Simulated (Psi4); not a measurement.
**C3H3FS (SMILES C=C1SC1F): MP2/cc-pVDZ (density fitting, density fitting for correlation, sweep point 6)**

Aim: the energy of C3H3FS. The job is set up through a Python script.

The results are computed with Psi4 1.11.

### 1 The system as given

C3H3FS has 8 atoms, charge 0, and is taken as a singlet. SMILES: `C=C1SC1F`. Geometry: relaxed at PBE0-D4/def2-TZVP.

Bond lengths: C1–C2 1.318 Å, C2–S3 1.735 Å, C2–C4 1.442 Å, S3–C4 1.820 Å, C4–F5 1.351 Å, C1–H6 1.083 Å, C1–H7 1.082 Å, C4–H8 1.086 Å. Some angles: C1–C2–S3 145.0°, C1–C2–C4 145.8°, S3–C2–C4 69.2°, C2–S3–C4 47.8°, C2–C4–S3 63.0°, C2–C4–F5 119.1°, S3–C4–F5 118.0°, C2–C1–H6 119.8°, C2–C1–H7 121.7°, C2–C4–H8 121.9°.

### 2 The energy at MP2/cc-pVDZ (density fitting, density fitting for correlation, sweep point 6)

File run.py:

```python
import psi4

psi4.set_memory(1600000000)
psi4.set_num_threads(1)
psi4.set_output_file('psi4.out', False)

m = psi4.geometry("""
C     -0.031500     1.391600     0.301800
C      0.314700     0.155900    -0.000300
S      1.613000    -0.867900    -0.524600
C     -0.139400    -1.203000    -0.166100
F     -0.953200    -1.501200    -1.202400
H     -1.053900     1.611100     0.585100
H      0.679900     2.206300     0.267300
H     -0.337300    -1.850000     0.683400
units angstrom
symmetry c1
""")

psi4.set_options({
    'basis': 'cc-pVDZ',
    'reference': 'rhf',
    'scf_type': 'df',
    'num_frozen_docc': 9,
    'guess': 'sap',
})

e = psi4.energy('mp2')
print('E =', round(e, 9))
for k, v in sorted(psi4.core.scalar_variables().items()):
    print(f'{k:45s} {v:18.10f}')
```

Run with:

```
$ python run.py
```

psi4.out:

```text
Psi4 1.11 release

   => Loading Basis Set <=

    Name: CC-PVDZ
    Role: ORBITAL
    Keyword: BASIS

         ---------------------------------------------------------
                                   SCF
                              RHF Reference
                        1 Threads,   1525 MiB Core
         ---------------------------------------------------------

  ==> Geometry <==

    Molecular point group: c1
    Full point group: C1

    Geometry (in Angstrom), charge = 0, multiplicity = 1:

       Center              X                  Y                   Z               Mass
    ------------   -----------------  -----------------  -----------------  -----------------
         C           -0.414530272380     1.948883781268     0.706756233677    12.000000000000
         C           -0.068330272380     0.713183781268     0.404656233677    12.000000000000
         S            1.229969727620    -0.310616218732    -0.119643766323    31.972071174400
         C           -0.522430272380    -0.645716218732     0.238856233677    12.000000000000
         F           -1.336230272380    -0.943916218732    -0.797443766323    18.998403162730
         H           -1.436930272380     2.168383781268     0.990056233677     1.007825032230
         H            0.296869727620     2.763583781268     0.672256233677     1.007825032230
         H           -0.720330272380    -1.292716218732     1.088356233677     1.007825032230

  Running in c1 symmetry.

  Rotational constants: A =      0.17623  B =      0.14420  C =      0.08537 [cm^-1]
  Rotational constants: A =   5283.22156  B =   4322.99726  C =   2559.36271 [MHz]
  Nuclear repulsion =  208.588485214751501

  Charge       = 0
  Multiplicity = 1
  Electrons    = 46
  Nalpha       = 23
  Nbeta        = 23

  ==> Algorithm <==

  SCF Algorithm Type is DF.
  DIIS enabled.
  MOM disabled.
  Fractional occupation disabled.
  Guess Type is SAP.
  Energy threshold   = 1.00e-08
  Density threshold  = 1.00e-08
  Integral threshold = 1.00e-12

  ==> Primary Basis <==

  Basis Set: CC-PVDZ
    Blend: CC-PVDZ
    Number of shells: 41
    Number of basis functions: 89
    Number of Cartesian functions: 94
    Spherical Harmonics?: true
    Max angular momentum: 2

   => Loading Basis Set <=

    Name: (CC-PVDZ AUX)
    Role: JKFIT
    Keyword: DF_BASIS_SCF

  ==> Integral Setup <==

  DFHelper Memory: AOs need 0.030 GiB; user supplied 1.118 GiB.
  SCF_SUBTYPE=INCORE selected. In-core MEM_DF algorithm will be used.
  Using in-core AOs.

  ==> MemDFJK: Density-Fitted J/K Matrices <==

    J tasked:                   Yes
    K tasked:                   Yes
    wK tasked:                   No
    Memory [MiB]:              1144
    Algorithm:                 Core
    Schwarz Cutoff:           1E-12
    Mask sparsity (%):       0.6060
    Fitting Condition:        1E-10

   => Auxiliary Basis Set <=

  Basis Set: (CC-PVDZ AUX)
    Blend: CC-PVDZ-JKFIT
    Number of shells: 159
    Number of basis functions: 461
    Number of Cartesian functions: 529
    Spherical Harmonics?: true
    Max angular momentum: 3

  Minimum eigenvalue in the overlap matrix is 1.8226445456E-03.
  Reciprocal condition number of the overlap matrix is 3.7808263742E-04.
    Using symmetric orthogonalization.

  ==> Pre-Iterations <==

  ==> SAP guess <==

   => Molecular Quadrature <=

    Radial Scheme          =       TREUTLER
    Pruning Scheme         =           NONE
    Nuclear Scheme         =       TREUTLER

    Blocking Scheme        =         OCTREE
    BS radius alpha        =              1
    Pruning alpha          =              1
    Radial Points          =             75
    Spherical Points       =            302
    Total Points           =         170695
    Total Blocks           =           1343
    Max Points             =            256
    Max Functions          =             89
    Weights Tolerance      =       1.00E-15

   -------------------------------------------------------
    Irrep   Nso     Nmo     Nalpha   Nbeta   Ndocc  Nsocc
   -------------------------------------------------------
     A         89      89      23      23      23       0
   -------------------------------------------------------
    Total      89      89      23      23      23       0
   -------------------------------------------------------

  ==> Iterations <==

                           Total Energy        Delta E     RMS |[F,P]|

   @DF-RHF iter   1:  -608.08292775932057   -6.08083e+02   2.85933e-02 ADIIS/DIIS
   @DF-RHF iter   2:  -601.37454511927854    6.70838e+00   3.95043e-02 ADIIS/DIIS
   @DF-RHF iter   3:  -612.09808191118498   -1.07235e+01   5.07531e-03 ADIIS/DIIS
   @DF-RHF iter   4:  -612.21781705467026   -1.19735e-01   2.81470e-03 ADIIS/DIIS
   @DF-RHF iter   5:  -612.24969068781286   -3.18736e-02   7.82358e-04 ADIIS/DIIS
   @DF-RHF iter   6:  -612.25352446878128   -3.83378e-03   2.79910e-04 ADIIS/DIIS
   @DF-RHF iter   7:  -612.25411067215316   -5.86203e-04   7.66999e-05 DIIS
   @DF-RHF iter   8:  -612.25418029784169   -6.96257e-05   4.01367e-05 DIIS
   @DF-RHF iter   9:  -612.25420170613825   -2.14083e-05   1.15245e-05 DIIS
   @DF-RHF iter  10:  -612.25420383922005   -2.13308e-06   3.16165e-06 DIIS
   @DF-RHF iter  11:  -612.25420394815740   -1.08937e-07   7.65838e-07 DIIS
   @DF-RHF iter  12:  -612.25420395509514   -6.93774e-09   2.15388e-07 DIIS
   @DF-RHF iter  13:  -612.25420395578772   -6.92580e-10   6.63278e-08 DIIS
   @DF-RHF iter  14:  -612.25420395585797   -7.02585e-11   2.68880e-08 DIIS
   @DF-RHF iter  15:  -612.25420395586627   -8.29914e-12   1.07528e-08 DIIS
   @DF-RHF iter  16:  -612.25420395586787   -1.59162e-12   3.69082e-09 DIIS
  Energy and wave function converged.

  ==> Post-Iterations <==

    Orbital Energies [Eh]
    ---------------------

    Doubly Occupied:

       1A    -91.970240     2A    -26.312547     3A    -11.378245
       4A    -11.299110     5A    -11.258537     6A     -8.975116
       7A     -6.656761     8A     -6.654800     9A     -6.652605
      10A     -1.631808    11A     -1.185655    12A     -1.008381
      13A     -0.878653    14A     -0.777098    15A     -0.737389
      16A     -0.687899    17A     -0.682491    18A     -0.617511
      19A     -0.606615    20A     -0.474474    21A     -0.450730
      22A     -0.442447    23A     -0.338877

    Virtual:

      24A      0.130340    25A      0.145741    26A      0.201764
      27A      0.215659    28A      0.235015    29A      0.264015
      30A      0.345611    31A      0.394822    32A      0.454211
      33A      0.531285    34A      0.605808    35A      0.635606
      36A      0.645704    37A      0.670236    38A      0.697113
      39A      0.708309    40A      0.714363    41A      0.737793
      42A      0.759313    43A      0.801803    44A      0.829060
      45A      0.850628    46A      0.872634    47A      0.874737
      48A      0.952632    49A      0.980507    50A      1.001972
      51A      1.082071    52A      1.130067    53A      1.164693
      54A      1.188326    55A      1.257074    56A      1.277553
      57A      1.348175    58A      1.391265    59A      1.484031
      60A      1.506693    61A      1.580338    62A      1.613107
      63A      1.636276    64A      1.701655    65A      1.723011
      66A      1.760850    67A      1.804699    68A      1.845648
      69A      1.917404    70A      1.957438    71A      1.984304
      72A      2.020518    73A      2.112820    74A      2.131578
      75A      2.154665    76A      2.229107    77A      2.438184
      78A      2.529693    79A      2.588489    80A      2.692850
      81A      2.730054    82A      2.921402    83A      2.933122
      84A      3.178114    85A      3.995042    86A      4.001807
      87A      4.203264    88A      4.321403    89A      4.512549

    Final Occupation by Irrep:
              A
    DOCC [    23 ]
    NA   [    23 ]
    NB   [    23 ]

  @DF-RHF Final Energy:  -612.25420395586787

   => Energetics <=

    Nuclear Repulsion Energy =            208.5884852147515005
    One-Electron Energy =               -1258.3293994229265991
    Two-Electron Energy =                 437.4867102523073186
    Total Energy =                       -612.2542039558677516

Computation Completed

Properties will be evaluated at   0.000000,   0.000000,   0.000000 [a0]

Properties computed using the SCF density matrix

 Multipole Moments:

 ------------------------------------------------------------------------------------
     Multipole            Electronic (a.u.)      Nuclear  (a.u.)        Total (a.u.)
 ------------------------------------------------------------------------------------

 L = 1.  Multiply by 2.5417464519 to convert [e a0] to [Debye]
 Dipole X            :          0.3096654           -0.4510635           -0.1413981
 Dipole Y            :         -4.0198993            4.2939376            0.2740383
 Dipole Z            :         -2.6456655            3.3277827            0.6821171
 Magnitude           :                                                    0.7485815

 ------------------------------------------------------------------------------------

	total time  =          1 seconds =       0.02 minutes

  //>>>>>>>>>>>>>>>>>>>>>>>>>>>>>>>>>>>//
  //               DFMP2               //
  //<<<<<<<<<<<<<<<<<<<<<<<<<<<<<<<<<<<//

   => Loading Basis Set <=

    Name: (CC-PVDZ AUX)
    Role: RIFIT
    Keyword: DF_BASIS_MP2

	 --------------------------------------------------------
	                          DF-MP2
	      2nd-Order Density-Fitted Moller-Plesset Theory
	              RMP2 Wavefunction,   1 Threads

	 --------------------------------------------------------

   => Auxiliary Basis Set <=

  Basis Set: (CC-PVDZ AUX)
    Blend: CC-PVDZ-RI
    Number of shells: 114
    Number of basis functions: 342
    Number of Cartesian functions: 399
    Spherical Harmonics?: true
    Max angular momentum: 3

	 --------------------------------------------------------
	                 NBF =    89, NAUX =   342
	 --------------------------------------------------------
	   CLASS    FOCC     OCC    AOCC    AVIR     VIR    FVIR
	   PAIRS       9      23      14      66      66       0
	 --------------------------------------------------------

	-----------------------------------------------------------
	 ==================> DF-MP2 Energies <====================
	-----------------------------------------------------------
	 Reference Energy          =    -612.2542039558678653 [Eh]
	 Singles Energy            =      -0.0000000000000000 [Eh]
	 Same-Spin Energy          =      -0.1879223426237924 [Eh]
	 Opposite-Spin Energy      =      -0.5240615615558808 [Eh]
	 Correlation Energy        =      -0.7119839041796732 [Eh]
	 Total Energy              =    -612.9661878600475120 [Eh]
	-----------------------------------------------------------
	 ================> DF-SCS-MP2 Energies <==================
	-----------------------------------------------------------
	 SCS Same-Spin Scale       =       0.3333333333333333 [-]
	 SCS Opposite-Spin Scale   =       1.2000000000000000 [-]
	 SCS Same-Spin Energy      =      -0.0626407808745975 [Eh]
	 SCS Opposite-Spin Energy  =      -0.6288738738670570 [Eh]
	 SCS Correlation Energy    =      -0.6915146547416544 [Eh]
	 SCS Total Energy          =    -612.9457186106095605 [Eh]
	-----------------------------------------------------------

	total time  =          1 seconds =       0.02 minutes
```

On the terminal:

```text
E = -612.96618786
CURRENT CORRELATION ENERGY                         -0.7119839042
CURRENT ENERGY                                   -612.9661878600
CURRENT REFERENCE ENERGY                         -612.2542039559
CUSTOM SCS-MP2 CORRELATION ENERGY                  -0.6915146547
CUSTOM SCS-MP2 TOTAL ENERGY                      -612.9457186106
DD SOLVATION ENERGY                                 0.0000000000
HF KINETIC ENERGY                                 612.2680766638
HF POTENTIAL ENERGY                             -1224.5222806197
HF TOTAL ENERGY                                  -612.2542039559
HF VIRIAL RATIO                                     1.9999773421
MP2 CORRELATION ENERGY                             -0.7119839042
MP2 DOUBLES ENERGY                                 -0.7119839042
MP2 OPPOSITE-SPIN CORRELATION ENERGY               -0.5240615616
MP2 SAME-SPIN CORRELATION ENERGY                   -0.1879223426
MP2 SINGLES ENERGY                                 -0.0000000000
MP2 TOTAL ENERGY                                 -612.9661878600
NUCLEAR REPULSION ENERGY                          208.5884852148
ONE-ELECTRON ENERGY                             -1258.3293994229
PCM POLARIZATION ENERGY                             0.0000000000
PE ENERGY                                           0.0000000000
SCF ITERATION ENERGY                             -612.2542039559
SCF ITERATIONS                                     16.0000000000
SCF TOTAL ENERGY                                 -612.2542039559
SCS-MP2 CORRELATION ENERGY                         -0.6915146547
SCS-MP2 TOTAL ENERGY                             -612.9457186106
TWO-ELECTRON ENERGY                               437.4867102523
XC GRID RADIAL POINTS                              75.0000000000
XC GRID SPHERICAL POINTS                          302.0000000000
XC GRID TOTAL POINTS                           170695.0000000000
```

It took 2.8 s on 1 thread of AMD EPYC 9R45 (Zen 5), shared host; peak memory 0.26 GiB.

### 3 Outcome

At MP2/cc-pVDZ (density fitting, density fitting for correlation, sweep point 6), 9 core orbitals frozen:

| quantity | value |
| --- | --- |
| total energy | -612.96619 Eh |
| HOMO energy (Hartree–Fock orbitals) | -9.22 eV |
| LUMO energy (Hartree–Fock orbitals) | 3.55 eV |
| HOMO–LUMO gap (Hartree–Fock orbitals) | 12.77 eV |
| correlation energy (9 core orbitals frozen) | -712.0 mEh |
